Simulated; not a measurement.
## Zinc-blende AlSb: Voigt–Reuss–Hill bulk modulus by level of theory

No measured value is used here.

| level (code) | value (GPa) | cell (Å³/atom) |
|---|---|---|
| B3LYP (VWN-RPA form) | 50.2 | 30.36 |
| LC-ωPBE | ___ | 28.18 |
| r²SCAN0 | 60.3 | 28.98 |
| r²SCANh | 57.6 | 29.27 |
| Hartree–Fock | 60.4 | 30.44 |

Complete the blanks.


- LC-ωPBE, value (GPa): 68.7

Each level is taken at its own relaxed cell. Cutoffs differ between the levels. The program's density-functional and Hartree–Fock values are scalar-relativistic unless marked +SOC, with PAW data made under PBE.
